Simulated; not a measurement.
Breaking the S1–O2 bond in SO (multiplicity 3 held). Energies count from the point at 1.490 Å.


Unrestricted levels (U-) break spin symmetry where that is lower. Full CI gives the lowest state of the spin. Levels need not reach the same state.

Cores are frozen in the correlated methods.

Programs: an electronic-structure code with Gaussian orbitals. Each number belongs to the level named beside it.

The comparison value is 2.212 eV (FCI/6-31G). Full CI is exact for the correlated electrons in its own basis alone.

Problem. Order these levels by the size of their error in the energy at R = 5.960 Å, against full CI in the same basis, smallest first: U-HF/6-31G, U-CCSD/6-31G, U-SCS-MP2/6-31G, U-MP2/6-31G, U-CCSD(T)/6-31G. Give each level's value less the comparison value.

Solution. U-CCSD/6-31G (0.005 eV), U-CCSD(T)/6-31G (-0.034 eV), U-SCS-MP2/6-31G (0.534 eV), U-MP2/6-31G (0.921 eV), U-HF/6-31G (-1.964 eV)

Doubts at one or more of the structures used: a spin-contaminated determinant (U-HF/6-31G, U-CCSD/6-31G, U-SCS-MP2/6-31G, U-MP2/6-31G, U-CCSD(T)/6-31G); other coupled-cluster roots lie near (U-CCSD/6-31G, U-CCSD(T)/6-31G).
